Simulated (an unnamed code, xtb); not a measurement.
GFN2-xTB against r2SCAN0 for [ethanol]+, multiplicity 2. Each level is taken at its own relaxed geometries (xtb for GFN2-xTB; the unnamed code for the rest; where no basis is named, def2-TZVP; DFT functionals carry a dispersion term only where D3 is named).

The structure compared is the lowest at r2SCAN0 among those that both levels reach and that pass the checks made (modes over 15 cm⁻¹, clear bonding, no singlet with degenerate open orbitals and, where defined, T1 under 0.022 for singlets or 0.03 for open shells and <S²> within 0.1 of the pure value). Its geometry at r2SCAN0:

```xyz
9

C     -0.8603     0.1961     0.2490
C      0.3804    -0.3508    -0.3414
O      1.5751     0.1590    -0.0042
H     -1.7188    -0.3424    -0.1398
H     -0.9775     1.2519     0.0014
H     -0.8542     0.0932     1.3348
H      0.5212    -1.4725    -0.2698
H      0.4123    -0.4244    -1.4710
H      1.5220     0.8899     0.6409
```
Charge +1, spin multiplicity 2.

At r2SCAN0 another end (same bonds; that end against this one: C–C 1.73 against 1.48 Å; C–H 1.08/1.09 against 1.09/1.13 Å; sorted bond angles differing by up to 25°; C–C–O–H torsions 93° against 0°, perhaps another electronic state; C1) lies 1.2 kcal/mol lower; it is left out because the other level gives no like end that passes the checks.

| quantity | GFN2-xTB | r2SCAN0 | GFN2-xTB − r2SCAN0 |
|---|---|---|---|
| mean C–C bond (Å) | 1.486 | 1.479 | +0.007 |
| mean C–H bond (Å) | 1.107 | 1.106 | +0.001 |
| mean O–C bond (Å) | 1.347 | 1.342 | +0.005 |
| mean O–H bond (Å) | 0.975 | 0.976 | -0.001 |
| highest mode (cm⁻¹) | 3354 | 3668 | -315 |
| harmonic zero-point energy (kcal/mol) | 45.57 | 47.62 | -2.05 |

The ab initio and DFT runs are unrestricted. Only some starts were tried; other isomers or loose complexes may lie lower. Modes are matched by rank, not by symmetry. 

r2SCAN0 is itself an approximate functional, so these are differences between two approximations. Differences are taken before rounding.
Like structures have the same bonds, angles within 12° and torsions within 30°; open shells and d-metal species must also agree within 0.045 Å and 12 % in the top mode, and such a diatomic may not be both longer by over 0.015 Å and stiffer by over 3 % at one level, to screen out the grossest mismatches of electronic state.
GFN2-xTB: This xTB method has no spin polarisation; the multiplicity only sets the occupations.
Bonds are judged by distance (1.2 times the sum of covalent radii, 1.32 for bridging hydrogen, 1.5 where pieces are held stiffly; atoms across a flat four-ring of two O, N, S or halogen bridges, and doubly bridged s-block atoms, are not joined).
